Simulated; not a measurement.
Born–Oppenheimer molecular dynamics of C$_{2}$H$_{5}$FN$_{2}$O (11 atoms, charge 0, multiplicity 1). It starts at the highest image of a converged band. Of that band: The profile has 2 maxima (images 2, 5) with wells between them (image 3): this band takes more than one step, which may be the mechanism or a detour left from its start path. A structure lower than the first end lies on the path between it and the top, so the climb from that side starts below the end, which may itself be a saddle point or a shallow side well. Neighbouring images differ by up to 1.6 eV, so the band resolves the path poorly. A vibrational analysis at the climbing image gives one clearly imaginary mode, 1050i cm⁻¹: a first-order saddle point.

All numbers below come from an electronic-structure code, RKS r2SCANh-D4/STO-3G.

```json
{"ensemble": "NVE (velocity Verlet)", "time step": "0.5 fs", "steps asked": "94", "starting velocities drawn for": "300 K", "seed": "2894"}
```

Frames 1 fs apart, positions in Å, forces in eV/Å.

Velocities at 25 fs (Å/ps):

```
C 2.34 -2.18 -2.56
N 2.60 -16.88 1.40
C -2.73 20.91 0.88
N 2.18 12.32 1.35
O -0.31 -1.99 -1.59
F -4.07 -4.05 0.65
H 0.06 8.31 -1.02
H -5.73 1.14 5.64
H 25.73 -41.21 -0.48
H -10.71 -30.56 -3.43
H 10.52 10.62 -5.91
```

```xyz
11
Properties=species:S:1:pos:R:3:forces:R:3 time_fs=25 energy_less_start_eV=-0.503 T=734
C -0.234 -1.721 -0.529 -0.36 0.13 1.37
N 0.430 -1.035 0.373 -0.72 -1.30 1.63
C 0.475 1.151 0.071 1.26 0.66 -0.39
N -0.400 1.189 1.049 -0.36 0.30 1.42
O -0.037 1.200 -1.210 -1.34 0.32 -1.07
F 1.844 1.245 0.007 -0.57 -0.12 0.43
H -1.231 -2.176 -0.308 0.59 -0.04 -0.71
H 0.261 -1.803 -1.494 -0.32 -0.21 -0.69
H -0.177 -1.039 1.313 0.93 -0.02 -1.66
H 0.159 1.060 1.944 0.03 0.36 0.14
H -1.046 1.233 -0.959 0.88 -0.08 -0.48
11
Properties=species:S:1:pos:R:3:forces:R:3 time_fs=26 energy_less_start_eV=-0.571 T=791
C -0.232 -1.723 -0.531 -0.53 0.10 1.52
N 0.433 -1.052 0.374 -0.06 -1.10 1.16
C 0.472 1.173 0.072 1.19 0.44 -0.42
N -0.398 1.202 1.051 -0.52 0.18 1.20
O -0.038 1.198 -1.211 -0.66 0.41 -1.10
F 1.840 1.241 0.007 -0.43 -0.08 0.42
H -1.228 -2.168 -0.312 0.41 -0.16 -0.69
H 0.254 -1.803 -1.493 -0.16 -0.19 -1.00
H -0.148 -1.081 1.305 0.43 0.05 -1.05
H 0.148 1.031 1.942 0.17 0.44 0.28
H -1.032 1.243 -0.967 0.18 -0.08 -0.33
11
Properties=species:S:1:pos:R:3:forces:R:3 time_fs=27 energy_less_start_eV=-0.611 T=825
C -0.230 -1.725 -0.532 -0.36 0.08 1.18
N 0.435 -1.070 0.377 0.82 -0.87 0.21
C 0.471 1.194 0.072 1.00 0.19 -0.41
N -0.396 1.214 1.054 -0.57 0.08 1.03
O -0.039 1.196 -1.214 0.25 0.48 -1.13
F 1.835 1.237 0.008 -0.27 -0.04 0.40
H -1.222 -2.161 -0.323 0.05 -0.33 -0.57
H 0.246 -1.805 -1.500 -0.15 -0.12 -0.93
H -0.114 -1.121 1.287 -0.31 0.08 0.06
H 0.140 1.006 1.942 0.24 0.51 0.29
H -1.016 1.253 -0.978 -0.70 -0.06 -0.13
11
Properties=species:S:1:pos:R:3:forces:R:3 time_fs=28 energy_less_start_eV=-0.598 T=815
C -0.229 -1.727 -0.532 -0.02 0.02 0.42
N 0.438 -1.089 0.380 1.71 -0.61 -0.85
C 0.471 1.216 0.072 0.69 -0.05 -0.35
N -0.395 1.227 1.057 -0.51 -0.03 0.91
O -0.040 1.195 -1.217 0.91 0.54 -1.10
F 1.831 1.232 0.010 -0.07 0.00 0.37
H -1.215 -2.158 -0.340 -0.34 -0.50 -0.39
H 0.235 -1.807 -1.516 -0.24 0.00 -0.52
H -0.083 -1.161 1.270 -1.07 0.06 1.30
H 0.133 0.987 1.944 0.26 0.60 0.18
H -1.007 1.262 -0.991 -1.31 -0.03 0.03
11
Properties=species:S:1:pos:R:3:forces:R:3 time_fs=29 energy_less_start_eV=-0.587 T=806
C -0.227 -1.729 -0.532 0.17 -0.15 -0.52
N 0.442 -1.108 0.382 2.21 -0.35 -1.25
C 0.471 1.237 0.072 0.28 -0.29 -0.24
N -0.394 1.240 1.061 -0.38 -0.13 0.81
O -0.040 1.194 -1.221 0.92 0.63 -0.95
F 1.826 1.228 0.011 0.14 0.04 0.34
H -1.211 -2.160 -0.359 -0.59 -0.59 -0.21
H 0.223 -1.810 -1.537 -0.35 0.15 0.04
H -0.063 -1.201 1.266 -1.42 0.03 1.91
H 0.129 0.973 1.949 0.24 0.70 0.01
H -1.010 1.270 -1.003 -1.22 -0.03 0.06
11
Properties=species:S:1:pos:R:3:forces:R:3 time_fs=30 energy_less_start_eV=-0.622 T=835
C -0.226 -1.731 -0.531 -0.03 -0.47 -1.34
N 0.448 -1.127 0.384 2.09 -0.18 -0.53
C 0.471 1.259 0.071 -0.18 -0.51 -0.11
N -0.393 1.252 1.065 -0.23 -0.19 0.66
O -0.040 1.193 -1.226 0.31 0.75 -0.69
F 1.821 1.224 0.013 0.36 0.07 0.30
H -1.212 -2.167 -0.382 -0.55 -0.53 -0.07
H 0.207 -1.812 -1.558 -0.37 0.28 0.50
H -0.055 -1.240 1.278 -1.14 0.08 1.42
H 0.127 0.966 1.953 0.22 0.78 -0.13
H -1.024 1.278 -1.015 -0.49 -0.08 -0.02
11
Properties=species:S:1:pos:R:3:forces:R:3 time_fs=31 energy_less_start_eV=-0.651 T=859
C -0.224 -1.734 -0.532 -0.59 -0.84 -1.84
N 0.455 -1.147 0.385 1.55 -0.15 0.82
C 0.471 1.280 0.071 -0.64 -0.72 0.03
N -0.392 1.264 1.070 -0.09 -0.20 0.43
O -0.040 1.193 -1.231 -0.47 0.89 -0.41
F 1.817 1.220 0.014 0.55 0.10 0.27
H -1.219 -2.179 -0.404 -0.24 -0.35 0.05
H 0.188 -1.810 -1.574 -0.26 0.38 0.74
H -0.058 -1.278 1.304 -0.47 0.22 0.22
H 0.127 0.966 1.957 0.24 0.82 -0.20
H -1.043 1.286 -1.027 0.41 -0.15 -0.11
11
Properties=species:S:1:pos:R:3:forces:R:3 time_fs=32 energy_less_start_eV=-0.632 T=844
C -0.223 -1.737 -0.535 -1.24 -1.14 -1.91
N 0.463 -1.166 0.387 0.93 -0.21 1.97
C 0.471 1.300 0.070 -1.03 -0.93 0.12
N -0.392 1.276 1.076 0.00 -0.16 0.12
O -0.040 1.193 -1.236 -0.99 1.00 -0.17
F 1.813 1.216 0.016 0.68 0.13 0.25
H -1.228 -2.194 -0.427 0.17 -0.11 0.16
H 0.166 -1.805 -1.583 -0.05 0.45 0.69
H -0.066 -1.315 1.332 0.18 0.37 -0.92
H 0.130 0.974 1.958 0.30 0.81 -0.17
H -1.058 1.292 -1.040 1.05 -0.20 -0.15
11
Properties=species:S:1:pos:R:3:forces:R:3 time_fs=33 energy_less_start_eV=-0.603 T=819
C -0.223 -1.741 -0.539 -1.70 -1.25 -1.54
N 0.472 -1.186 0.390 0.38 -0.33 2.47
C 0.470 1.320 0.070 -1.31 -1.13 0.15
N -0.391 1.289 1.081 0.04 -0.09 -0.23
O -0.040 1.194 -1.241 -1.04 1.05 0.03
F 1.809 1.212 0.018 0.74 0.17 0.23
H -1.236 -2.211 -0.447 0.50 0.10 0.28
H 0.144 -1.796 -1.585 0.23 0.47 0.38
H -0.072 -1.347 1.352 0.59 0.45 -1.59
H 0.135 0.990 1.958 0.38 0.76 -0.06
H -1.064 1.296 -1.054 1.20 -0.20 -0.11
11
Properties=species:S:1:pos:R:3:forces:R:3 time_fs=34 energy_less_start_eV=-0.610 T=825
C -0.224 -1.746 -0.544 -1.80 -1.13 -0.84
N 0.481 -1.206 0.394 -0.06 -0.48 2.23
C 0.467 1.339 0.070 -1.43 -1.33 0.09
N -0.391 1.301 1.086 0.06 0.01 -0.54
O -0.041 1.196 -1.246 -0.60 1.05 0.18
F 1.806 1.208 0.020 0.71 0.22 0.21
H -1.238 -2.227 -0.465 0.63 0.23 0.38
H 0.124 -1.782 -1.585 0.50 0.46 -0.06
H -0.073 -1.376 1.356 0.72 0.44 -1.71
H 0.144 1.013 1.958 0.45 0.69 0.08
H -1.058 1.298 -1.069 0.83 -0.15 -0.02
11
Properties=species:S:1:pos:R:3:forces:R:3 time_fs=35 energy_less_start_eV=-0.652 T=861
C -0.227 -1.752 -0.550 -1.44 -0.81 -0.04
N 0.490 -1.226 0.401 -0.35 -0.60 1.31
C 0.464 1.356 0.070 -1.39 -1.53 -0.04
N -0.390 1.313 1.091 0.07 0.09 -0.74
O -0.043 1.198 -1.251 0.24 1.00 0.29
F 1.803 1.204 0.022 0.58 0.29 0.20
H -1.235 -2.240 -0.480 0.53 0.24 0.47
H 0.109 -1.764 -1.584 0.69 0.43 -0.45
H -0.067 -1.400 1.345 0.55 0.34 -1.28
H 0.158 1.042 1.958 0.48 0.62 0.15
H -1.044 1.299 -1.085 0.04 -0.06 0.12
11
Properties=species:S:1:pos:R:3:forces:R:3 time_fs=36 energy_less_start_eV=-0.687 T=891
C -0.231 -1.758 -0.556 -0.66 -0.33 0.56
N 0.498 -1.247 0.408 -0.43 -0.64 -0.15
C 0.460 1.373 0.069 -1.21 -1.72 -0.22
N -0.390 1.325 1.095 0.12 0.14 -0.76
O -0.044 1.200 -1.256 1.14 0.93 0.39
F 1.800 1.201 0.025 0.39 0.36 0.20
H -1.227 -2.251 -0.490 0.23 0.14 0.52
H 0.100 -1.742 -1.588 0.73 0.38 -0.57
H -0.056 -1.421 1.322 0.10 0.12 -0.35
H 0.175 1.078 1.959 0.42 0.58 0.13
H -1.031 1.299 -1.099 -0.84 0.04 0.25
```

Of the whole run (47 fs, mean temperature of the second half 847 K): The conserved energy stayed within 0.17 meV per atom of its start (net change 0.048 meV per atom), so the integration is sound. The kinetic energy rose, since the run started high on the potential surface and went downhill. It ends in pieces (CH2FNO + CH3N), so much of that is their flight and rotation, not heat. A run of 0.047 ps of so small a system gives no equilibrium averages. The orbitals stay closed-shell, which can raise the energy where a bond breaks towards radicals; this wasn't checked here. Limits of this set-up: minimal basis.

The run took 6.5 min on 1 thread of AMD EPYC 7R43 64-Core Processor (Zen 3), on a shared host, peak memory 0.14 GiB.
